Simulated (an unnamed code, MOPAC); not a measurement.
Process, species as SMILES: C=C=O → [CH]=C=O + H atom (the C-H bond breaks)

Wanted: bond dissociation energy (enthalpy at 298 K), in kcal/mol. Conventions: no spin-orbit coupling; open shells spin-unrestricted; no dispersion term unless named; non-relativistic. Ab initio and DFT rows: single points at B3LYP-D3(BJ) geometries (unnamed code), with unscaled harmonic terms from B3LYP/6-31G* at its own minima. Semi-empirical rows: MOPAC heats of formation at their own minima for 298 K. A UHF reference is markedly spin-contaminated in at least one set, which strains HF and MP2.

```csv
species,coefficient,"E at HF/STO-3G (unnamed code), Eh","E at PBE/def2-TZVPD (unnamed code), Eh","H(298 K) - E, kcal/mol","heat of formation at PM6 (MOPAC), kcal/mol"
C=C=O,-1,-149.72468,-152.49047,22.72,-18.14
[CH]=C=O,+1,-149.08993,-151.81895,14.62,31.64
H atom,+1,-0.46658,-0.49962,1.48,52.10
```

Measured values: Active Thermochemical Tables 1.112 (ions: stationary electron), as tabulated in the package chemicals; they hold spin-orbit and core effects, anharmonicity.  Value to compare with, the measured value: 106.2 kcal/mol. 1 Eh = 627.5095 kcal/mol.

Question: Compute it at each level from the table, and compare with the measured value.

Answer: 
- HF/STO-3G: the sum of coefficient times E is 0.16817 Eh, or 105.53 kcal/mol; the thermal terms add -6.62. Result: 98.9 kcal/mol. Its error against the measured value is -7.3 kcal/mol.
- PBE/def2-TZVPD: the sum of coefficient times E is 0.17190 Eh, or 107.87 kcal/mol; the thermal terms add -6.62. Result: 101.2 kcal/mol. Its error against the measured value is -5.0 kcal/mol.
- PM6: the sum of coefficient times heat of formation is 101.88 kcal/mol; it needs no thermal term. Its error against the measured value is -4.3 kcal/mol.
